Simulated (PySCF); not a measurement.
Molecule: `CC(C)S`, C3H8S.

Atom-mapped SMILES (the numbers label the heavy atoms): `[CH3:1][CH:2]([CH3:3])[SH:4]`. Hydrogens are named by the atom that carries them.

Geometry PBE0-D3(BJ)/def2-SVP throughout; GIAO in PySCF 2.14.0 with density-fitted response routines, gas phase, one conformer, non-relativistic; equivalent atoms averaged; basis pcSseg-2.

**Question.** How do the absolute shieldings σ depend on the functional? (ppm; last column core-seconds on shared hosts with different chips, so compare them loosely)

**Answer.** 
| functional | kind | C2 | C1/C3 | S4 | H(C2) | H(S4) | H(C1)/H(C3) | core-s |
| --- | --- | --- | --- | --- | --- | --- | --- | --- |
| HF | Hartree–Fock | 158.4 | 161.6 | 533.1 | 29.57 | 30.22 | 30.39 | 11 |
| LDA | LDA | 137.7 | 146.5 | 450.3 | 27.91 | 29.22 | 29.41 | 23 |
| PBE | GGA | 136.8 | 146.1 | 468.0 | 28.45 | 29.84 | 29.81 | 29 |
| BLYP | GGA | 130.4 | 141.0 | 438.4 | 28.73 | 30.12 | 29.98 | 30 |
| BP86 | GGA | 136.6 | 145.9 | 463.2 | 28.53 | 29.91 | 29.86 | 29 |
| OPBE | GGA | 144.0 | 153.4 | 513.7 | 28.45 | 29.85 | 29.87 | 29 |
| KT2 | GGA | 140.2 | 149.0 | 497.0 | 28.40 | 29.84 | 29.79 | 29 |
| KT3 | GGA | 139.0 | 149.0 | 501.3 | 28.65 | 30.10 | 29.98 | 29 |
| B97-D | GGA | 135.7 | 146.1 | 467.0 | 28.71 | 30.08 | 30.00 | 29 |
| B3LYP | global hybrid | 137.4 | 146.2 | 460.0 | 28.86 | 30.07 | 30.03 | 20 |
| PBE0 | global hybrid | 144.8 | 152.0 | 493.3 | 28.68 | 29.84 | 29.92 | 20 |
| mPW1PW91 | global hybrid | 144.1 | 151.5 | 489.8 | 28.74 | 29.91 | 29.97 | 21 |
| WP04 | global hybrid | 128.0 | 140.4 | 437.9 | 29.21 | 30.53 | 30.31 | 54 |
| B97-2 | global hybrid | 143.5 | 151.6 | 494.0 | 28.80 | 29.99 | 30.02 | 23 |
| BHandHLYP | global hybrid | 145.9 | 152.4 | 487.0 | 29.08 | 30.07 | 30.12 | 53 |
| CAM-B3LYP | range-separated hybrid | 143.5 | 150.3 | 468.9 | 28.90 | 29.92 | 30.00 | 78 |
| wB97X-D | range-separated hybrid | 146.2 | 152.3 | 486.3 | 28.92 | 29.92 | 30.05 | 56 |
| LC-wPBE | range-separated hybrid | 153.9 | 157.8 | 504.2 | 28.96 | 29.82 | 30.06 | 100 |

**Question.** Which nucleus moves most, in ppm?

**Answer.** S4 (thiol sulfur): from 437.9 ppm with WP04 to 533.1 ppm with HF. The smallest spread is 0.98 ppm, at H(C1)/H(C3). Proton shifts span only some 12 ppm, so a few tenths of a ppm matter as much there as several ppm in carbon.

Hardware used for the timed runs behind this: one thread of Arm Neoverse V1 or Arm Neoverse V2 (where recorded). Some machines were shared with other jobs.
